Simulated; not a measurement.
# BCl+ (doublet): trial inputs and their diagnosis

3 inputs are run for BCl+ (doublet) as typed; the log has to tell whether the result can be used and what must change.

Method: the settings change from run to run; program: unnamed code, Gaussian basis.

6 further runs of the same task are left out: 2 that didn't finish, 4 set aside as unsound or not needed.

**1. The system**

The geometry is a PBE0/def2-TZVP stationary point (not a proven minimum).

2 atoms, charge 1, spin multiplicity 2.

Atoms are counted from 1 here; the program's logs count them from 0.

Bond lengths: B1–Cl2 1.596 Å.

**2. Attempt 1**

in.yaml reads:

```yaml
crystal:
  periodic: [false, false, false]
  atoms:
    - {symbol: B, position_ang: [0.000000, 0.000000, 0.000000]}
    - {symbol: Cl, position_ang: [0.000000, 0.000000, 1.596400]}
basis:
  gaussian: {orbitals: 6-31G, fitting: {mean_field: def2-universal-jkfit}}
total_charge: 1
magnetization: {spin_polarized: false, initial_magnetization: 1}
correlation: {method: fic_mrcisd_q, electrons: valence, active_space: {window: {electrons: 3, orbitals: 3}, states: [{multiplicity: 2, weights: [1, 1]}], root: 5}}
```

Run with:

```
$ dft run in.yaml --threads 1 --pin off --events-out ev --progress --plain --max-ram 2393MiB
```

Output:

```text
Error: the active space averages no state 5, counted from zero
```

Wall time 0.03 s (1 thread of Arm Neoverse V2, shared host).

What is wrong: The run was refused. The root asked for lies beyond the states averaged. Fix: average more states or name a lower root.

**3. Attempt 2**

in.yaml reads:

```yaml
crystal:
  periodic: [false, false, false]
  atoms:
    - {symbol: B, position_ang: [0.000000, 0.000000, 0.000000]}
    - {symbol: Cl, position_ang: [0.000000, 0.000000, 1.596400]}
basis:
  gaussian: {orbitals: 6-31G}
total_charge: 1
magnetization: {spin_polarized: true, initial_magnetization: 2}
correlation: {method: ccsdt, electrons: outside_noble_gas}
```

Launched as before.

Output:

```text
Error: a molecule whose nuclei and cores have a total charge of 22 cannot have a net charge of 1 together with 2 unpaired electrons
```

It took 0.03 s on 1 thread of Arm Neoverse V2, shared host.

**Diagnosis.** The run was refused. The number of unpaired electrons doesn't fit the electron count. Fix: make charge and initial_magnetization agree.

**4. Attempt 3**

in.yaml reads:

```yaml
crystal:
  periodic: [false, false, false]
  atoms:
    - {symbol: B, position_ang: [0.000000, 0.000000, 0.000000]}
    - {symbol: Cl, position_ang: [0.000000, 0.000000, 1.596400]}
basis:
  gaussian: {orbitals: def2-mTZVP, point_charges: [{charge: -0.50, position_ang: [3.925, 0.382, -0.890]}]}
total_charge: 1
magnetization: {spin_polarized: false, initial_magnetization: 1}
correlation: {method: sc_nevpt2, electrons: outside_noble_gas, active_space: {window: {electrons: 3, orbitals: 3}, states: [{multiplicity: 2, weights: [1, 1]}], root: 2}}
scf: {lower_state_search: light}
```

The command is unchanged.

Output:

```text
Error: the active space averages no state 2, counted from zero
```

Run time: 0.03 s. Hardware: 1 thread of Arm Neoverse V2, shared host.

Diagnosis: The run was refused. The root asked for lies beyond the states averaged. Cure: average more states or name a lower root.

**5. How the runs ended**

| attempt | level | ended | cause | time |
| --- | --- | --- | --- | --- |
| 1 | MRCISD+Q(3,3)/6-31G | refused | the root asked for lies beyond the states averaged | 0.03 s |
| 2 | CCSDT on UHF/6-31G | refused | the number of unpaired electrons doesn't fit the electron count | 0.03 s |
| 3 | NEVPT2(3,3)/def2-mTZVP | refused | the root asked for lies beyond the states averaged | 0.03 s |

3 refused.
